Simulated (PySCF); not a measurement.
Job for PySCF: R-HF/3-21G on BF, 2S+1 = 1, a spin state set in the input, which need not be the lowest, a point of a bond scan (R = 1.301 Å).

```python
from pyscf import gto, scf, dft, mp
from pyscf.data.elements import chemcore

mol = gto.M(
    atom='''
    B     0.00000000    0.00000000    0.00000000
    F     0.00000000    0.00000000    1.30098500
    ''',
    basis='3-21g',
    charge=0, spin=0, verbose=3, max_memory=1800)
mf = scf.RHF(mol)
mf.conv_tol = 1e-8
mf.max_cycle = 100
mf.kernel()
if not mf.converged:
    mf = mf.newton().run(mf.mo_coeff, mf.mo_occ)
```

The log:

```
converged SCF energy = -123.433573379782
```

The run converged.

Cost: about 0.13 core-seconds (a rough figure).
